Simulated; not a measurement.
Reaction (substitution at a C–C bond): `CC(C)=C=S` + `PS` → `CSP` + `CC=C=S`

Isolated molecules relaxed with PBE0-D4/def2-TZVP; ΔE leaves out vibrations. CCSD(T)/CBS is the MP2 limit (def2-TZVPP, def2-QZVPP) plus CCSD(T) − MP2 in def2-TZVPP, frozen cores. This one scheme is used for every species. DFT in def2-TZVPP. B3LYP here is the variant with VWN-RPA as its local correlation; programs differ in this. Each species was taken in one conformer, which may not be the lowest.

`CC(C)=C=S`:

Cartesian coordinates in Å:
```
C 0.299 1.231 -0.529
C -0.281 -0.006 0.093
C 0.601 -1.213 0.232
C -1.521 -0.031 0.503
S -2.999 -0.060 0.992
H 0.647 1.017 -1.546
H -0.427 2.042 -0.579
H 1.163 1.577 0.047
H 0.961 -1.535 -0.751
H 0.078 -2.049 0.696
H 1.478 -0.974 0.841
```

`PS`:

Cartesian coordinates in Å:
```
P 0.662 0.355 -0.281
S -0.894 -0.779 0.598
H 0.168 1.641 0.061
H 0.126 0.415 -1.593
H -0.062 -1.632 1.215
```

`CSP`:

Z-matrix (Å, degrees):
```
C
S 1 1.810
H 1 1.089 2 111.3
H 1 1.089 2 111.3 3 123.2
H 1 1.091 2 106.0 3 -118.4
P 2 2.105 1 99.5 3 -61.5
H 6 1.420 2 98.3 1 132.8
H 6 1.420 2 98.4 1 -132.6
```

`CC=C=S`:

```xyz
8

C    -0.235   -0.137    0.973
C    -0.084    0.478   -0.386
C     0.471   -0.117   -1.405
S     1.136   -0.836   -2.613
H     0.280    0.463    1.729
H    -1.290   -0.193    1.257
H     0.179   -1.145    0.998
H    -0.456    1.487   -0.552
```

| species | B3LYP-D4 energy (Eh) |
| --- | --- |
| `CC(C)=C=S` | -554.29642 |
| `PS` | -741.42084 |
| `CSP` | -780.75183 |
| `CC=C=S` | -514.95912 |

**Question.** Work out ΔE.

**Answer.** ΔE = (-780.75183) + (-514.95912) − (-554.29642) − (-741.42084) = 0.00631 Eh = +16.6 kJ/mol. CCSD(T)/CBS gives +18.7 kJ/mol.

Largest T1 diagnostic among the species: 0.016.

Wall times of runs on species here (5 to 11 atoms): PBE0-D4/def2-TZVPP single point (4 runs), 0.95 to 2.8 s each on 2 to 4 threads; PBE0-D4/def2-TZVP relaxation (4 runs), 6 to 28 s each on 2 to 4 threads; CCSD(T)/def2-TZVPP single point (4 runs), 4.2 to 36 s each on 2 to 4 threads; PBE0-D4/def2-TZVP vibrational analysis (3 runs), 20 to 78 s each on 2 threads. They ran on various AMD EPYC, Arm Neoverse and Intel Xeon processors. The hosts were shared with other jobs. The program was a development build.
